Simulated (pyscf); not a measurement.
water (H₂O) + H₂N–Ti(OH)(F)–F -> HO–Ti(OH)(F)–F + ammonia (NH₃), a four-centre exchange (singlet surface; H–O, N–Ti broken, O–Ti, H–N formed). Single points on ωB97X-D3(BJ)/def2-SVP structures (PySCF, gas phase). Energies in kcal/mol from the separated reactants.

Small-basis levels: PySCF, no dispersion term, spherical d functions. AM1 to PM7: differences of heats of formation from MOPAC. Cost: rough CPU time at the saddle relative to B3LYP/6-31G*+LANL2DZ, from one job on a shared machine.

```csv
level,barrier,reaction energy,cost
HF/3-21G,-14.5,-16.5,0.07
PBE/6-31G*+LANL2DZ,-8.6,-16.7,2
B3LYP/LANL2DZ,-4.7,-12.9,0.8
B3LYP/6-31G*+LANL2DZ,-3.0,-16.6,1
B3LYP/6-311+G**+LANL2DZ,6.0,-11.1,2
B3LYP/def2-SVP,-3.8,-15.9,2
PM7,27.0,-10.0,–
ωB97M-D3(BJ)/def2-TZVP,1.5,-13.8,–
```

Against the last row the barrier runs from -16.0 (HF/3-21G) to +25.5 kcal/mol (PM7). At HF/3-21G, PBE/6-31G*+LANL2DZ, B3LYP/LANL2DZ, B3LYP/6-31G*+LANL2DZ, B3LYP/def2-SVP this geometry lies under the separated reactants. That alone doesn't mean that the barrier is gone, since an adduct comes before the saddle. Each entry is a single point on another level's saddle, not on a saddle of its own level. ωB97M-D3(BJ)/def2-TZVP has limits of its own. On the reactant side the descent ends in an adduct with a O–Ti contact (not fully relaxed), 13.4 kcal/mol under the separated species and 13.6 kcal/mol under the saddle at ωB97X-D3(BJ)/def2-TZVP. On the product side the descent ends in an adduct with a N–Ti contact (not fully relaxed), 19.7 kcal/mol under the separated species and 33.4 kcal/mol under the saddle at ωB97X-D3(BJ)/def2-TZVP. What is counted as formed (O–Ti) is already present as a longer contact in the reactant adduct; forming that adduct is a step of its own. What is counted as broken (N–Ti) persists as a longer contact in the product adduct; parting that adduct is a step of its own. One saddle was located; it need not be the lowest between these sides.
